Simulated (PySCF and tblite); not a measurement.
Results of a calculation; reference values are marked as such.
C5H8, numbered as in [CH2:1]=[CH:2]/[CH:3]=[CH:4]/[CH3:5].

Free energies: B3LYP-D3(BJ)/def2-TZVP on PBE0-D3(BJ)/def2-SVP structures plus GFN2-xTB thermal terms, symmetry and mirror images included. Conformers within 3 kcal/mol (GFN2-xTB free energy) were kept, 8 at most. Couplings: B3LYP/pcJ-1 (gas phase; spin-dipole term only for pairs with B, N, F, Si or P). Couplings are for ¹³C, ¹H. Of two unlike H on one atom, a is the less shielded (wB97X-D/pcSseg-2). Programs: PySCF with density fitting and tblite.

Torsions listed: C1–C2–C3–C4. Of a mirror pair one member is shown.

```csv
conformer,shape,weight %
1,180°,99.2
2,29°,0.8
```

Dihedral angles along the coupling paths:

```csv
coupling,conformer,dihedral (°)
"³J(H1b,H2)",1,0
"³J(H1b,H2)",2,-3
"³J(H1a,H2)",1,-180
"³J(H1a,H2)",2,177
"³J(H2,H3)",1,-180
"³J(H2,H3)",2,-26
"³J(H3,H4)",1,180
"³J(H3,H4)",2,177
```

**Question.** What are these vicinal couplings in each conformer, and averaged?

**Answer.** 
| coupling | conformer | dihedral (°) | J (Hz) | average (Hz) |
| --- | --- | --- | --- | --- |
| ³J(H1b,H2) | 1 | 0 | 11.4 | 11.5 |
| ³J(H1b,H2) | 2 | -3 | 12.2 | 11.5 |
| ³J(H1a,H2) | 1 | -180 | 18.1 | 18.1 |
| ³J(H1a,H2) | 2 | 177 | 18.7 | 18.1 |
| ³J(H2,H3) | 1 | -180 | 11.6 | 11.5 |
| ³J(H2,H3) | 2 | -26 | 6.5 | 11.5 |
| ³J(H3,H4) | 1 | 180 | 15.8 | 15.8 |
| ³J(H3,H4) | 2 | 177 | 16.4 | 15.8 |

Run time: the calculation behind this (13 atoms in its input) needed 3 min of wall time on one thread of Arm Neoverse V2. The host was shared, so the time is rough.
